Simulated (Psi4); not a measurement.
# One shape, several levels: CH3NO (Nitrosomethane)

Wanted: a comparison of 3 runs (MP2/pcseg-1, CC2/6-311+G**) of CH3NO (Nitrosomethane). 

The calculation is run with Psi4 1.11.

2 further runs of the same task are left out: 2 set aside as unsound or not needed.

## 1. The system as given

CH3NO has 6 atoms, charge 0, and is taken as a singlet. As SMILES, `CN=O`. Geometry: relaxed at GFN2-xTB.

Bond lengths: C1–N2 1.438 Å, N2–O3 1.210 Å, C1–H4 1.091 Å, C1–H5 1.091 Å, C1–H6 1.094 Å. Angles: C1–N2–O3 117.1°, N2–C1–H4 106.6°, N2–C1–H5 106.6°, N2–C1–H6 114.1°, H4–C1–H5 106.8°, H4–C1–H6 111.2°, H5–C1–H6 111.2°.

## 2. A single-point energy at MP2/pcseg-1 (run 1)

Input file calc.in:

```
memory 1.6 GB

molecule mol {
  0 1
  C     -0.168550     0.293000    -0.254030
  N     -0.089250    -0.906900     0.535100
  O      0.956690    -1.125080     1.103810
  H     -0.432900    -0.016600    -1.266350
  H     -1.013570     0.865160     0.131860
  H      0.747570     0.890420    -0.250410
  units angstrom
  symmetry c1
  no_reorient
  no_com
}

set {
  basis pcseg-1
  reference rhf
  puream true
  e_convergence 1e-09
  d_convergence 1e-08
  scf_type pk
  num_frozen_docc 3
  mp2_type conv
}

energy('mp2')
```

The run is started by

```bash
$ psi4 -i calc.in -o calc.out -n 1
```

calc.out:

```text
[...]
  Running in c1 symmetry.
[...]
  Nuclear repulsion =   70.737289183888038
[...]
  Multiplicity = 1
[...]
  Nalpha       = 12
  Nbeta        = 12
[...]
    Number of basis functions: 57
[...]
   @RHF iter   1:  -168.70603340157527   -6.67707e-01   6.26789e-03 DIIS/ADIIS
[...]
   @RHF iter  12:  -168.78081465569130   -9.63496e-12   8.76437e-09 DIIS
[...]
    Orbital Energies [Eh]
    ---------------------
    Doubly Occupied:
       1A    -20.610552     2A    -15.684840     3A    -11.266701
       4A     -1.522859     5A     -1.101798     6A     -0.863159
       7A     -0.699586     8A     -0.687444     9A     -0.649912
      10A     -0.564938    11A     -0.537129    12A     -0.408143
[...]
  @RHF Final Energy:  -168.78081465569130
   => Energetics <=
    Nuclear Repulsion Energy =             70.7372891838880378
    One-Electron Energy =                -369.8420889623409948
    Two-Electron Energy =                 130.3239851227616555
    Total Energy =                       -168.7808146556913016
[...]
 Multipole Moments:
 ------------------------------------------------------------------------------------
     Multipole            Electronic (a.u.)      Nuclear  (a.u.)        Total (a.u.)
 ------------------------------------------------------------------------------------
 L = 1.  Multiply by 2.5417464519 to convert [e a0] to [Debye]
 Dipole X            :        -10.4601633           10.0506407           -0.4095226
 Dipole Y            :         23.2636779          -22.3969584            0.8667194
 Dipole Z            :        -18.9835845           18.2681714           -0.7154131
 Magnitude           :                                                    1.1961301
[...]
	SCS-MP2 Total Energy (a.u.)        :  -169.26347377763585
	SOS-MP2 Total Energy (a.u.)        :  -169.25902248259044
	SCSN-MP2 Total Energy (a.u.)       :  -168.99854344168705
[...]
	SOS-PI-MP2 Total Energy (a.u.)     :  -169.29580770004421
[...]
	MP2 Total Energy (a.u.)            :  -169.27237636772668
[...]
```

Run time: 1.8 s. Hardware: 1 thread of AMD EPYC 9R45 (Zen 5), shared host; peak memory 0.23 GiB.

## 3. The energy at CC2/6-311+G(d,p) (run 2)

Input file input.in:

```
memory 1600 MB

molecule geom {
  0 1
  C
  N 1 r2
  O 2 r3 1 a3
  H 1 r4 2 a4 3 d4
  H 1 r5 4 a5 2 d5
  H 1 r6 5 a6 4 d6

  r2 = 1.438324
  r3 = 1.210382
  a3 = 117.11685
  r4 = 1.091112
  a4 = 106.59904
  d4 = 122.94891
  r5 = 1.091026
  a5 = 106.81667
  d5 = -113.70444
  r6 = 1.093709
  a6 = 111.16957
  d6 = 121.43051
}

set basis 6-311+G**
set scf_type pk
set freeze_core true

result = energy('cc2')
```

The run is started by

```bash
$ psi4 -n 1 input.in input.out
```

input.out:

```text
[...]
  Running in c1 symmetry.
[...]
  Nuclear repulsion =   70.737273676442186
[...]
  Multiplicity = 1
[...]
  Nalpha       = 12
  Nbeta        = 12
[...]
    Number of basis functions: 84
[...]
   @RHF iter   1:  -168.79813283804015   -7.01216e-01   4.40672e-03 DIIS/ADIIS
[...]
   @RHF iter  12:  -168.87577678980762   -2.00373e-11   8.58082e-09 DIIS
[...]
    Orbital Energies [Eh]
    ---------------------
    Doubly Occupied:
       1A    -20.633010     2A    -15.703679     3A    -11.275603
       4A     -1.519576     5A     -1.099279     6A     -0.861816
       7A     -0.698966     8A     -0.687174     9A     -0.648948
      10A     -0.563911    11A     -0.536406    12A     -0.408755
[...]
  @RHF Final Energy:  -168.87577678980762
   => Energetics <=
    Nuclear Repulsion Energy =             70.7372736764421859
    One-Electron Energy =                -369.9518574641041369
    Two-Electron Energy =                 130.3388069978543058
    Total Energy =                       -168.8757767898076168
[...]
 Multipole Moments:
 ------------------------------------------------------------------------------------
     Multipole            Electronic (a.u.)      Nuclear  (a.u.)        Total (a.u.)
 ------------------------------------------------------------------------------------
 L = 1.  Multiply by 2.5417464519 to convert [e a0] to [Debye]
 Dipole X            :          0.0005755           -0.0006976           -0.0001221
 Dipole Y            :         -0.8474646            1.1968002            0.3493356
 Dipole Z            :          3.0652577           -4.1788491           -1.1135914
 Magnitude           :                                                    1.1670994
[...]
      * MP2 total energy                      = -169.399495575757101
[...]
```

It took 13 s on 1 thread of AMD EPYC 9R45 (Zen 5), shared host; peak memory 0.6 GiB.

## 4. A single-point energy at CC2/6-311+G(d,p) (sfX2C) (run 3)

Input file run.py:

```python
import psi4

psi4.set_memory(1600000000)
psi4.set_num_threads(1)
psi4.core.set_output_file('ch3no.out', False)

mol = psi4.geometry("""
C     -0.168550     0.293000    -0.254030
N     -0.089250    -0.906900     0.535100
O      0.956690    -1.125080     1.103810
H     -0.432900    -0.016600    -1.266350
H     -1.013570     0.865160     0.131860
H      0.747570     0.890420    -0.250410
units angstrom
""")

psi4.set_options({
    'basis': '6-311+G**',
    'scf_type': 'pk',
    'freeze_core': True,
    'relativistic': 'x2c',
})

energy_value = psi4.energy("cc2")
print(f'total energy {energy_value:.8f} hartree = {energy_value * 27.211386:.5f} eV')
```

The run is started by

```bash
$ python run.py
```

ch3no.out:

```text
[...]
  Running in c1 symmetry.
[...]
  Nuclear repulsion =   70.737289183888038
[...]
  Multiplicity = 1
[...]
  Nalpha       = 12
  Nbeta        = 12
[...]
    Number of basis functions: 84
[...]
    WARNING: The X2C and Dirac Hamiltonians have substatially different eigenvalues!
             This is probably caused by the recontraction of the basis set.
[...]
   @RHF iter   1:  -168.88925538216648   -7.03428e-01   4.42659e-03 ADIIS/DIIS
[...]
   @RHF iter  12:  -168.96736429460231   -1.99236e-11   8.64155e-09 DIIS
[...]
    Orbital Energies [Eh]
    ---------------------
    Doubly Occupied:
       1A    -20.645492     2A    -15.710286     3A    -11.278797
       4A     -1.520753     5A     -1.099918     6A     -0.862508
       7A     -0.698673     8A     -0.686986     9A     -0.648702
      10A     -0.563723    11A     -0.536141    12A     -0.408583
[...]
  @RHF Final Energy:  -168.96736429460231
   => Energetics <=
    Nuclear Repulsion Energy =             70.7372891838880378
    One-Electron Energy =                -370.0881851231491737
    Two-Electron Energy =                 130.3835316446588308
    Total Energy =                       -168.9673642946023051
[...]
 Multipole Moments:
 ------------------------------------------------------------------------------------
     Multipole            Electronic (a.u.)      Nuclear  (a.u.)        Total (a.u.)
 ------------------------------------------------------------------------------------
 L = 1.  Multiply by 2.5417464519 to convert [e a0] to [Debye]
 Dipole X            :          0.9683370           -1.3582984           -0.3899614
 Dipole Y            :         -2.3675062            3.2168802            0.8493740
 Dipole Z            :          1.8924183           -2.5887853           -0.6963670
 Magnitude           :                                                    1.1655184
[...]
      * MP2 total energy                      = -169.491385736155650
[...]
```

Standard output:

```text
total energy -169.50230237 hartree = -4612.39258 eV
```

It took 12 s on 1 thread of AMD EPYC 9R45 (Zen 5), shared host; peak memory 0.6 GiB.

## 5. All runs side by side

| run | level | symmetry | SCF convergence threshold | energy (Eh) | HOMO energy (eV) | LUMO energy (eV) | HOMO–LUMO gap (eV) | wall time |
| --- | --- | --- | --- | --- | --- | --- | --- | --- |
| 1 | MP2/pcseg-1 | c1 | 1e-09 | -169.272376 | -11.11 | 2.65 | 13.76 | 1.8 s |
| 2 | CC2/6-311+G** | auto | – | -169.410388 | -11.12 | 1.81 | 12.93 | 13 s |
| 3 | CC2/6-311+G** (sfX2C) | auto | – | -169.502302 | -11.12 | 1.81 | 12.92 | 12 s |

## 6. Outcome

| quantity | value |
| --- | --- |
| run 3: ground-state or mean-field energy | -169.50230 Eh |
| run 3: HOMO energy (Hartree–Fock orbitals) | -11.12 eV |
| run 3: LUMO energy (Hartree–Fock orbitals) | 1.81 eV |
| run 3: HOMO–LUMO gap (Hartree–Fock orbitals) | 12.92 eV |
| run 3: correlation energy (3 core orbitals frozen) | -534.9 mEh |
| run 3: T1 diagnostic | 0.020 |

All runs together took 27 s, the longest 13 s.
